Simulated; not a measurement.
A run for the program: R-PBE/def2-TZVPPD on CHN (SMILES C#N) with ghost functions, monomers drawn apart or pushed together. Files ending in .json are basis or fitting sets from the Basis Set Exchange.

Input:
```yaml
crystal:
  periodic: [false, false, false]
  atoms:
    - {symbol: C, position_ang: [0.29125762, 0.19456602, -0.14672380]}
    - {symbol: N, position_ang: [-0.25247303, -0.29445536, 0.73202798]}
    - {symbol: H, position_ang: [0.80142222, 0.65319044, -0.96423133]}
basis:
  gaussian:
    orbitals: def2-TZVPPD.json
    ghost_atoms:
      - {symbol: O, position_ang: [0.95367672, 0.63314510, 4.57352286]}
      - {symbol: C, position_ang: [0.11105131, -0.09847790, 5.01806297]}
      - {symbol: O, position_ang: [-0.75566305, -0.81949617, 4.30639282]}
      - {symbol: H, position_ang: [-0.05395228, -0.26896537, 6.09141849]}
      - {symbol: H, position_ang: [-0.60190423, -0.66204641, 3.34885507]}
hamiltonian:
  xc: {name: PBE}
scf: {lower_state_search: off}
```

Predict the final total energy.

-93.3474 hartree.
